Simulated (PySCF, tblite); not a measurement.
# C₂HF₃O: protonation

What do calculations give for the protonation of C₂HF₃O (`O=CC(F)(F)F`)?

Programs: tblite 0.8.0 and PySCF 2.14.0, with routines of our own; each step states its level. All values are computed. Atoms count from 0.

## 1. The system as given

7 atoms, charge 0, multiplicity 1; geometry from: start built from the parent or by distance geometry.

## 2. Relaxing the molecule with GFN2-xTB

The job: settings as JSON, then the geometry in Å.

```
{"job": {"kind": "relax", "xc": "GFN2-xTB", "basis": "xTB"}, "charge": 0, "multiplicity": 1}
O      1.402300    -1.019200    -0.604200
C      0.849300     0.029600    -0.207700
C     -0.588800    -0.013000     0.142500
F     -0.677800     0.339300     1.472300
F     -1.191100    -1.221800    -0.141400
F     -1.250900     0.967700    -0.640700
H      1.463700     0.927200    -0.075000
```

Launch:

```sh
> OMP_NUM_THREADS=1 python redox_run.py task.json out
```

This one command runs all jobs of the session in turn.

Standard output:

```text
step      E/eV     max force
  0    -625.70802    5.546
  1    -625.86204    7.506
  2    -626.11775    1.231
  3    -626.15619    0.690
  4    -626.19174    0.397
  5    -626.19533    0.274
  6    -626.19978    0.163
  7    -626.20107    0.153
  8    -626.20264    0.119
  9    -626.20361    0.092
 10    -626.20453    0.081
 11    -626.20528    0.091
 12    -626.20607    0.084
 13    -626.20661    0.049
 14    -626.20682    0.030
 15    -626.20687    0.018
 16    -626.20689    0.017
 17    -626.20691    0.012
 18    -626.20692    0.009
```

Along the way:

| step | energy from step 0 (eV) | largest force (eV/Å) |
| --- | --- | --- |
| 0 | 0.0000 | 5.5461 |
| 1 | -0.1540 | 7.5058 |
| 2 | -0.4097 | 1.2313 |
| 3 | -0.4482 | 0.6897 |
| 4 | -0.4837 | 0.3965 |
| 5 | -0.4873 | 0.2742 |
| 6 | -0.4918 | 0.1628 |
| 7 | -0.4930 | 0.1532 |
| 8 | -0.4946 | 0.1188 |
| 9 | -0.4956 | 0.0922 |
| 10 | -0.4965 | 0.0805 |
| 11 | -0.4973 | 0.0908 |
| 12 | -0.4980 | 0.0835 |
| 13 | -0.4986 | 0.0491 |
| 14 | -0.4988 | 0.0301 |
| 15 | -0.4988 | 0.0181 |
| 16 | -0.4989 | 0.0170 |
| 17 | -0.4989 | 0.0118 |
| 18 | -0.4989 | 0.0095 |

Close pairs (by a distance rule), those that changed most:

| bond | before (Å) | after (Å) | change (Å) |
| --- | --- | --- | --- |
| C2–F5 | 1.419 | 1.341 | -0.078 |
| C1–C2 | 1.481 | 1.551 | +0.070 |
| O0–C1 | 1.250 | 1.186 | -0.064 |
| C2–F4 | 1.380 | 1.328 | -0.052 |
| C2–F3 | 1.379 | 1.341 | -0.038 |
| C1–H6 | 1.096 | 1.103 | +0.007 |

The next job starts from the end point, and lists it.

## 3. Harmonic vibrations with GFN2-xTB

The job: settings as JSON, then the geometry in Å.

```
{"job": {"kind": "ir", "xc": "GFN2-xTB", "basis": "xTB"}, "charge": 0, "multiplicity": 1}
O      1.468237    -1.010487    -0.635469
C      0.914529    -0.041329    -0.234709
C     -0.592216     0.000850     0.131347
F     -0.744061     0.324371     1.423511
F     -1.218444    -1.150761    -0.078640
F     -1.213084     0.947045    -0.587137
H      1.391707     0.940120    -0.073058
```

Standard output:

```text
mode    cm-1     km/mol
  1      50.3     16.06
  2     205.5      6.11
  3     273.1      1.50
  4     403.4     13.49
  5     459.7     10.21
  6     474.2     32.80
  7     641.0     44.27
  8     784.8     36.72
  9     889.2     13.54
 10    1071.5    298.02
 11    1092.0    212.35
 12    1156.8    137.99
 13    1307.7     29.75
 14    1836.2    164.94
 15    2830.5     35.60
ZPE 80.603  H(298)-E 98.423  G(298)-E 2.732 kJ/mol  S 320.95 J/(mol K)
```

Which atoms move in the most intense modes:

| cm⁻¹ | km/mol | atoms |
| --- | --- | --- |
| 474 | 32.8 | F4 30 %, F3 20 %, F5 19 %, C1 13 % |
| 641 | 44.3 | F5 25 %, F3 24 %, C1 18 %, C2 13 % |
| 785 | 36.7 | C1 43 %, F4 32 % |
| 1072 | 298.0 | C2 69 %, F3 11 %, F5 11 % |
| 1092 | 212.3 | C2 71 %, F5 11 %, F3 10 % |
| 1157 | 138.0 | C2 72 %, F4 17 % |
| 1836 | 164.9 | C1 57 %, O0 42 % |
| 2830 | 35.6 | H6 93 % |

## 4. Relaxing the molecule at PBE0-D3(BJ)/def2-SVP

The job, as its differences from that of step 3:

```diff
@@ -1,2 +1,2 @@
-{"job": {"kind": "ir", "xc": "GFN2-xTB", "basis": "xTB"}, "charge": 0, "multiplicity": 1}
+{"job": {"xc": "PBE0", "basis": "def2-SVP", "d3": "d3bj", "grid": 1, "kind": "geom"}, "charge": 0, "multiplicity": 1}
 O      1.468237    -1.010487    -0.635469
```

Standard output:

```text
step   0  E = -450.75852098  max force = 0.017536
step   1  E = -450.75490344  max force = 0.026603
step   2  E = -450.75679504  max force = 0.016523
step   3  E = -450.75892260  max force = 0.007369
step   4  E = -450.75939764  max force = 0.004153
step   5  E = -450.75952365  max force = 0.001062
step   6  E = -450.75952974  max force = 0.000331
optimisation converged
```

It took 20 s on 1 thread of Arm Neoverse V1, shared host.

Along the way: (the energy doesn't fall at every step)

| step | energy from step 0 (eV) | largest force component (eV/Å) |
| --- | --- | --- |
| 0 | 0.0000 | 0.9017 |
| 1 | 0.0984 | 1.3680 |
| 2 | 0.0470 | 0.8496 |
| 3 | -0.0109 | 0.3789 |
| 4 | -0.0239 | 0.2136 |
| 5 | -0.0273 | 0.0546 |
| 6 | -0.0274 | 0.0170 |

Close pairs (by a distance rule), those that changed most:

| bond | before (Å) | after (Å) | change (Å) |
| --- | --- | --- | --- |
| C1–C2 | 1.551 | 1.534 | -0.017 |
| C1–H6 | 1.103 | 1.118 | +0.014 |
| C2–F4 | 1.328 | 1.318 | -0.010 |
| C2–F5 | 1.341 | 1.334 | -0.007 |
| C2–F3 | 1.341 | 1.334 | -0.007 |
| O0–C1 | 1.186 | 1.192 | +0.006 |

The next job starts from the end point, and lists it.

| at the end point | value |
| --- | --- |
| point group (found at 0.08 Å tolerance) | Cs |
| rotational constants (GHz, main isotopes) | 5.522, 3.011, 2.958 |
| dipole moment (D) | 1.60 |

## 5. Harmonic vibrations (C₂HF₃O): PBE0-D3(BJ)/def2-SVP

The job: settings as JSON, then the geometry in Å.

```
{"job": {"xc": "PBE0", "basis": "def2-SVP", "d3": "d3bj", "grid": 2, "kind": "hessian"}, "charge": 0, "multiplicity": 1}
O      0.374120    -0.568224    -1.741285
C      0.296125     0.218806    -0.849415
C     -0.199692    -0.167195     0.550121
F      0.758559     0.088710     1.442304
F     -0.530792    -1.440775     0.623464
F     -1.260913     0.579118     0.859010
H      0.568992     1.298845    -0.939595
```

Standard output:

```text
coarse grid: 7136 points
cycle   1  E = -450.4499843459  dE =  1.106e+00  |g| = 1.143e+00  |ddm| = 2.887e+00
cycle   2  E = -449.7480484303  dE =  7.019e-01  |g| = 2.260e+00  |ddm| = 2.517e+00
cycle   3  E = -450.6834480300  dE = -9.354e-01  |g| = 2.467e-01  |ddm| = 1.868e+00
cycle   4  E = -450.6924788488  dE = -9.031e-03  |g| = 1.174e-01  |ddm| = 2.476e-01
cycle   5  E = -450.6948924038  dE = -2.414e-03  |g| = 1.115e-02  |ddm| = 8.500e-02
cycle   6  E = -450.6949174703  dE = -2.507e-05  |g| = 3.707e-03  |ddm| = 1.051e-02
cycle   7  E = -450.6949200877  dE = -2.617e-06  |g| = 1.149e-03  |ddm| = 3.851e-03
final grid: 73808 points
cycle   8  E = -450.7595521889  dE = -5.301e-06  |g| = 1.068e-02  |ddm| = 1.601e-02
cycle   9  E = -450.7594858868  dE =  6.630e-05  |g| = 2.150e-02  |ddm| = 2.131e-02
cycle  10  E = -450.7595734363  dE = -8.755e-05  |g| = 1.092e-03  |ddm| = 1.499e-02
cycle  11  E = -450.7595736414  dE = -2.051e-07  |g| = 1.163e-04  |ddm| = 8.210e-04
cycle  12  E = -450.7595736435  dE = -2.105e-09  |g| = 3.619e-05  |ddm| = 1.069e-04
cycle  13  E = -450.7595736437  dE = -2.281e-10  |g| = 1.505e-05  |ddm| = 4.261e-05
cycle  14  E = -450.7595736437  dE = -3.604e-11  |g| = 3.777e-06  |ddm| = 1.258e-05
converged SCF energy = -450.7595736437

mode    cm-1
  1      75.9
  2     254.0
  3     314.0
  4     440.8
  5     540.2
  6     542.5
  7     723.4
  8     872.6
  9     992.0
 10    1248.7
 11    1255.3
 12    1364.8
 13    1410.9
 14    1931.8
 15    2978.9
ZPE 89.396  H(298)-E 106.067  G(298)-E 12.565 kJ/mol  S 313.61 J/(mol K)
```

It took 66 s on 1 thread of Arm Neoverse V1, shared host; peak memory 1.4 GiB.

Zero-point energy 89.40 kJ/mol (xTB gave 80.60).

## 6. Single point (C₂HF₃O): wB97X-D3(BJ)/def2-TZVP

Geometry: PBE0-D3(BJ)/def2-SVP.

The job, as its differences from that of step 5:

```diff
@@ -1,2 +1,2 @@
-{"job": {"xc": "PBE0", "basis": "def2-SVP", "d3": "d3bj", "grid": 2, "kind": "hessian"}, "charge": 0, "multiplicity": 1}
+{"job": {"kind": "sp", "xc": "wB97X", "basis": "def2-TZVP", "d3": "d3bj", "grid": 2}, "charge": 0, "multiplicity": 1}
 O      0.374120    -0.568224    -1.741285
```

Standard output:

```text
coarse grid: 7136 points
cycle   1  E = -451.5027908187  dE =  1.254e+00  |g| = 1.258e+00  |ddm| = 2.198e+00
cycle   2  E = -451.2894047574  dE =  2.134e-01  |g| = 1.783e+00  |ddm| = 1.377e+00
cycle   3  E = -451.7935242852  dE = -5.041e-01  |g| = 1.337e-01  |ddm| = 7.877e-01
cycle   4  E = -451.7957663447  dE = -2.242e-03  |g| = 7.869e-02  |ddm| = 9.020e-02
cycle   5  E = -451.7967591755  dE = -9.928e-04  |g| = 1.146e-02  |ddm| = 4.383e-02
cycle   6  E = -451.7967941797  dE = -3.500e-05  |g| = 3.994e-03  |ddm| = 1.228e-02
cycle   7  E = -451.7967998264  dE = -5.647e-06  |g| = 1.258e-03  |ddm| = 5.834e-03
final grid: 73808 points
cycle   8  E = -451.8039615011  dE = -6.334e-05  |g| = 8.450e-03  |ddm| = 2.525e-02
cycle   9  E = -451.8039594921  dE =  2.009e-06  |g| = 8.967e-03  |ddm| = 6.786e-03
cycle  10  E = -451.8039705286  dE = -1.104e-05  |g| = 8.745e-04  |ddm| = 3.883e-03
cycle  11  E = -451.8039706357  dE = -1.071e-07  |g| = 3.914e-04  |ddm| = 4.757e-04
cycle  12  E = -451.8039706585  dE = -2.278e-08  |g| = 6.013e-05  |ddm| = 2.348e-04
cycle  13  E = -451.8039706593  dE = -8.384e-10  |g| = 1.693e-05  |ddm| = 5.548e-05
converged SCF energy = -451.8039706593
```

Run time: 7.2 s. Hardware: 1 thread of Arm Neoverse V1, shared host; peak memory 0.65 GiB.

## 7. Relaxing the molecule with GFN2-xTB

This step treats C2H2F3O+, `[OH+]=CC(F)(F)F`.

The job: settings as JSON, then the geometry in Å.

```
{"job": {"kind": "relax", "xc": "GFN2-xTB", "basis": "xTB"}, "charge": 1, "multiplicity": 1}
O      0.390400    -0.574300    -1.746600
C      0.285400     0.227500    -0.872400
C     -0.182200    -0.174800     0.553300
F      0.756100     0.103300     1.421700
F     -0.534000    -1.444600     0.634800
F     -1.271900     0.577400     0.850200
H      0.569400     1.304700    -0.950600
H     -0.481400    -0.881800    -2.088900
```

Standard output:

```text
step      E/eV     max force
  0    -624.35165    4.051
  1    -624.49621    3.987
  2    -624.71477    2.702
  3    -625.12159    3.864
  4    -625.28834    2.506
  5    -625.56408    1.044
  6    -625.61885    0.813
  7    -625.64008    0.729
  8    -625.64437    0.423
  9    -625.65073    0.176
 10    -625.65253    0.172
 11    -625.65690    0.202
 12    -625.66019    0.226
 13    -625.66528    0.306
 14    -625.67010    0.283
 15    -625.67479    0.185
 16    -625.67831    0.127
 17    -625.68039    0.125
 18    -625.68161    0.118
 19    -625.68243    0.096
 20    -625.68299    0.070
 21    -625.68354    0.066
 22    -625.68402    0.061
 23    -625.68431    0.038
 24    -625.68443    0.022
 25    -625.68450    0.026
 26    -625.68459    0.034
 27    -625.68471    0.037
 28    -625.68486    0.044
 29    -625.68503    0.046
 30    -625.68521    0.050
 31    -625.68543    0.053
 32    -625.68577    0.065
 33    -625.68625    0.078
 34    -625.68685    0.083
 35    -625.68745    0.077
 36    -625.68792    0.066
 37    -625.68826    0.051
 38    -625.68855    0.044
 39    -625.68877    0.039
 40    -625.68894    0.038
 41    -625.68914    0.041
 42    -625.68939    0.054
 43    -625.68977    0.066
 44    -625.69023    0.063
 45    -625.69059    0.058
 46    -625.69080    0.027
 47    -625.69089    0.022
 48    -625.69091    0.007
```

The steps of the relaxation: (not every step is listed)

| step | energy from step 0 (eV) | largest force (eV/Å) |
| --- | --- | --- |
| 0 | 0.0000 | 4.0512 |
| 1 | -0.1446 | 3.9871 |
| 2 | -0.3631 | 2.7017 |
| 3 | -0.7699 | 3.8635 |
| 4 | -0.9367 | 2.5060 |
| 5 | -1.2124 | 1.0437 |
| 6 | -1.2672 | 0.8130 |
| 7 | -1.2884 | 0.7290 |
| 8 | -1.2927 | 0.4234 |
| 11 | -1.3053 | 0.2020 |
| 14 | -1.3185 | 0.2832 |
| 17 | -1.3287 | 0.1249 |
| 20 | -1.3313 | 0.0696 |
| 23 | -1.3327 | 0.0384 |
| 26 | -1.3329 | 0.0342 |
| 29 | -1.3334 | 0.0457 |
| 32 | -1.3341 | 0.0649 |
| 35 | -1.3358 | 0.0774 |
| 38 | -1.3369 | 0.0440 |
| 41 | -1.3375 | 0.0408 |
| 43 | -1.3381 | 0.0662 |
| 44 | -1.3386 | 0.0633 |
| 45 | -1.3389 | 0.0578 |
| 46 | -1.3392 | 0.0273 |
| 47 | -1.3392 | 0.0216 |
| 48 | -1.3393 | 0.0071 |

Close pairs (by a distance rule), those that changed most:

| bond | before (Å) | after (Å) | change (Å) |
| --- | --- | --- | --- |
| C2–F5 | 1.357 | 1.316 | -0.041 |
| O0–C1 | 1.191 | 1.219 | +0.029 |
| O0–H7 | 0.986 | 1.004 | +0.019 |
| C1–H6 | 1.117 | 1.105 | -0.011 |
| C1–C2 | 1.553 | 1.565 | +0.011 |
| C2–F4 | 1.320 | 1.330 | +0.010 |
| C2–F3 | 1.308 | 1.316 | +0.008 |

The final coordinates are the input of the step that follows.

## 8. Infrared spectrum with GFN2-xTB

The job: settings as JSON, then the geometry in Å.

```
{"job": {"kind": "ir", "xc": "GFN2-xTB", "basis": "xTB"}, "charge": 1, "multiplicity": 1}
O      0.178783    -0.351705    -1.864293
C      0.237106     0.348713    -0.867757
C     -0.236534    -0.128392     0.545087
F      0.782514    -0.098037     1.377259
F     -0.682955    -1.374915     0.419917
F     -1.205825     0.655323     0.966757
H      0.643632     1.373235    -0.951526
H     -0.185075    -1.286897    -1.823943
```

Standard output:

```text
mode    cm-1     km/mol
  1      60.6      0.60
  2     198.7     12.00
  3     232.2      3.18
  4     380.6     43.07
  5     447.8     26.09
  6     470.4     31.09
  7     621.0     20.55
  8     781.6     19.94
  9     796.3     51.98
 10    1027.7    213.78
 11    1032.1    137.73
 12    1055.5    145.97
 13    1122.1    306.37
 14    1134.7    312.62
 15    1212.3     14.95
 16    1680.5    155.32
 17    2845.4    118.38
 18    2935.1    244.25
ZPE 107.871  H(298)-E 126.187  G(298)-E 29.628 kJ/mol  S 323.86 J/(mol K)
```

Which atoms move in the most intense modes:

| cm⁻¹ | km/mol | atoms |
| --- | --- | --- |
| 1028 | 213.8 | C2 63 %, F4 11 % |
| 1032 | 137.7 | H7 49 %, H6 40 % |
| 1056 | 146.0 | H7 48 %, H6 32 % |
| 1122 | 306.4 | C2 63 %, F4 11 % |
| 1135 | 312.6 | C2 68 %, F5 13 %, F3 13 % |
| 1680 | 155.3 | C1 59 %, O0 39 % |
| 2845 | 118.4 | H6 92 % |
| 2935 | 244.2 | H7 94 % |

[end of part 1 of 2]
